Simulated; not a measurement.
Reaction: CH4S (methanethiol, SMILES CS) → CH3S (SMILES S[CH2], doublet) + H (doublet) (the C-H bond breaks)
Each species at its own B3LYP-D3(BJ)/def2-TZVP minimum.

Quantity: bond dissociation energy (enthalpy at 298 K, B3LYP-D3(BJ) rigid-rotor harmonic-oscillator terms), in kcal/mol. UHF or UKS for unpaired electrons; spin-orbit terms are left out. CBS(X,Y): correlation extrapolated as X^-3, Hartree-Fock from the larger set (Q,5: extrapolated as (X+1)exp(-9√X)). A bracket is a step between two methods taken in the basis named. Functionals run without relativity, which enters their misses. Double hybrids freeze cores in their MP2 part. 'core' is core correlation in cc-pwCVTZ (1s frozen past Ne), 'X2C' scalar relativity in cc-pVTZ-DK, both at CCSD(T). Where a partner has so few electrons that a lower coupled-cluster level is exact, that level stands in.

CCSD(T)/CBS(cc-pV(Q+d)Z,cc-pV(5+d)Z) + [CCSDT(Q) - CCSD(T)]/cc-pV(D+d)Z + core + X2C gives 95.0 kcal/mol.

Task: What does PBE/def2-TZVPD give here, and how do the other levels compare?

Result: PBE gives 90.0 kcal/mol, 5.0 kcal/mol below it. Differences of the others: r2SCAN/def2-TZVPD -5.7; B3LYP/def2-TZVPD -2.9; PBE0/def2-TZVPD -4.2; wB97M-V/def2-TZVPD -0.5; B2PLYP/def2-TZVPD -2.7; CCSD(T)/CBS(cc-pV(Q+d)Z,cc-pV(5+d)Z) + core + X2C 0.1 kcal/mol. Nearer than PBE: B3LYP/def2-TZVPD, PBE0/def2-TZVPD, wB97M-V/def2-TZVPD, B2PLYP/def2-TZVPD, CCSD(T)/CBS(cc-pV(Q+d)Z,cc-pV(5+d)Z) + core + X2C.
